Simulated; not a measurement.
Input file:

```yaml
crystal:
  periodic: [false, false, false]
  atoms:
    - {symbol: C, position_ang: [0.000000, 0.000000, 0.000000]}
    - {symbol: C, position_ang: [0.000000, 0.000000, 4.478000]}
basis:
  gaussian: {orbitals: "6-31G*"}
magnetization: {spin_polarized: false, initial_magnetization: 2}
correlation: {active_space: {ras: {orbitals: [3, 2, 23], electrons: 28, max_holes: 2, max_particles: 2}, fixed_orbitals: true}}
output: {forces: true}
```

```sh
$ dft run in.yaml --threads 1 --pin off --events-out ev --progress --plain --max-ram 2393MiB
```

Q: One thing in this input was set wrong on purpose, beside settings that are merely unusual. What is the gravest fault, and what does the program do?

A: Electron count of the space is wrong. How the run ends: stopped by an error.
```
284 factors; integrals over basis functions are off by at most 4.4e-4 eV
mean field evaluation 1: about -2039.0825 eV, gradient 3.1e0 eV
mean field evaluation 2: about -2039.0823 eV, gradient 3.1e0 eV
mean field evaluation 4: about -2042.7901 eV, gradient 4.7e0 eV
mean field evaluation 8: about -2042.9706 eV, gradient 1.6e-1 eV
mean field evaluation 16: about -2046.4843 eV, gradient 7.7e0 eV
mean field evaluation 32: about -2048.0794 eV, gradient 2.2e-1 eV
mean field evaluation 64: about -2048.0873 eV, gradient 1.0e-2 eV
mean field evaluation 96: about -2048.1043 eV, gradient 5.7e-3 eV
mean field evaluation 128: about -2043.6630 eV, gradient 1.8e-5 eV
mean field evaluation 160: about -2043.6630 eV, gradient 1.4e-7 eV
mean field evaluation 192: about -2044.1187 eV, gradient 4.4e-1 eV
mean field evaluation 224: about -2044.8603 eV, gradient 1.0e1 eV
mean field evaluation 256: about -2048.1044 eV, gradient 1.2e-2 eV
mean field evaluation 288: about -2048.0898 eV, gradient 7.1e-2 eV
mean field evaluation 320: about -2048.0912 eV, gradient 2.6e-6 eV
mean field evaluation 352: about -2043.6556 eV, gradient 2.2e-1 eV
mean field evaluation 384: about -2039.1522 eV, gradient 1.2e0 eV
mean field -2048.10432498 eV, -75.2664456882 hartree, gradient 2.3e-9 eV, S^2 2.000000; 24 other end points of the search recorded, 0 dependent functions left out
reference -2048.10432498 eV, -75.2664456882 hartree; 7, 5 occupied and 23, 25 virtual orbitals, 284 factors
Error: 28 electrons in 28 orbitals form no window around the highest filled level of the reference
```

The calculation behind this (2 atoms in its input) lasted 0.66 s of wall time on one thread of Arm Neoverse V2. The host was shared with other jobs. The program was a development build.
